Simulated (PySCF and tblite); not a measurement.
Results of a calculation; reference values are marked as such.
C₃H₈O₂, numbered as in [CH3:1][O:2][CH2:3][CH2:4][OH:5].

Conformers came from 150 starts (ETKDG and KDG, MMFF94s, GFN2-xTB); geometries are GFN2-xTB. Free energies are LC-wPBE-D3(BJ)/def2-SVPD (IEF-PCM, acetonitrile) single points with GFN2-xTB rigid-rotor and vibrational terms (modes under about 100 cm⁻¹ blended into free rotors). Symmetry numbers and mirror images are counted. Conformers within 3 kcal/mol (GFN2-xTB free energy) were kept, 4 at most. Run with PySCF (density fitting) and tblite.

Torsions listed: C1–O2–C3–C4, O2–C3–C4–O5, C3–C4–O5–H5. Of a mirror pair one member is shown.

```
conformer              shape   symmetry
        1    179°, -63°, 51°  C1 (pair)
        2  -178°, -177°, 62°  C1 (pair)
        3    73°, 173°, -60°  C1 (pair)
        4     80°, 58°, -40°  C1 (pair)
```

Question: Which of these conformers is the most populated at 298.15 K, and with what share?

Answer: Conformer 1, about 76 %.

Question: Give the DFT energies and free energies relative to the lowest, and all weights.

Answer: 
```json
{"conformer": "1", "shape": "179°, -63°, 51°", "E(DFT) kcal/mol": "0.00", "G(298.15 K) kcal/mol": "0.00", "weight %": "75.7"}
{"conformer": "2", "shape": "-178°, -177°, 62°", "E(DFT) kcal/mol": "1.75", "G(298.15 K) kcal/mol": "1.45", "weight %": "6.5"}
{"conformer": "3", "shape": "73°, 173°, -60°", "E(DFT) kcal/mol": "2.76", "G(298.15 K) kcal/mol": "2.69", "weight %": "0.8"}
{"conformer": "4", "shape": "80°, 58°, -40°", "E(DFT) kcal/mol": "0.84", "G(298.15 K) kcal/mol": "0.89", "weight %": "17.0"}
```

Question: How does its share change from 200 K to 400 K?

Answer: From 88 % to 66 %; the mixing entropy goes from 2.23 to 3.24 cal/(mol K).

Time and hardware: the calculation behind this (13 atoms in its input) took 57 s of wall time on one thread of Intel Xeon Platinum 8581C. The host was shared with other jobs, which can slow a run.
